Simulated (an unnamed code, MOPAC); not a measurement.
Gas-phase reaction in SMILES: CN (CH5N) [methanamine] + H+ → C[NH3+] (at N, the best of the heteroatom sites tried; carbon was not tried)

Wanted: proton affinity (enthalpy at 298 K), in kcal/mol. Positive where the reaction releases energy. Terms: non-relativistic; no spin-orbit coupling; dispersion terms only where a functional's name holds one. Ab initio and DFT rows: single points at B3LYP-D3(BJ) geometries (unnamed code), with unscaled harmonic terms from B3LYP/6-31G* at its own minima. Semi-empirical rows: MOPAC heats of formation at their own minima for 298 K, the proton's as measured.

| species | coefficient | E at HF/STO-3G (unnamed code), Eh | E at B3LYP/def2-TZVPD (unnamed code), Eh | H(298 K) - E, kcal/mol | heat of formation at PM6 (MOPAC), kcal/mol |
|---|---|---|---|---|---|
| CN (CH5N) | +1 | -94.03120 | -95.90299 | 43.14 | -2.40 |
| H+ | +1 | 0.00000 | 0.00000 | 1.48 | 365.69 |
| C[NH3+] | -1 | -94.45925 | -96.25723 | 52.83 | 145.97 |

Measured values: Active Thermochemical Tables 1.112 (ions: stationary electron), as tabulated in the package chemicals; they hold spin-orbit and core effects, anharmonicity.  Value to compare with, the measured value: 215.0 kcal/mol. 1 Eh = 627.5095 kcal/mol.

Task: Work the quantity out at each level, and compare with the measured value.

Result: 
- HF/STO-3G: the sum of coefficient times E is 0.42805 Eh, or 268.61 kcal/mol; the thermal terms add -8.21. Result: 260.4 kcal/mol. Its error against the measured value is 45.4 kcal/mol.
- B3LYP/def2-TZVPD: the sum of coefficient times E is 0.35424 Eh, or 222.29 kcal/mol; the thermal terms add -8.21. Result: 214.1 kcal/mol. Its error against the measured value is -0.9 kcal/mol.
- PM6: the sum of coefficient times heat of formation is 217.32 kcal/mol; it needs no thermal term. Its error against the measured value is 2.3 kcal/mol.
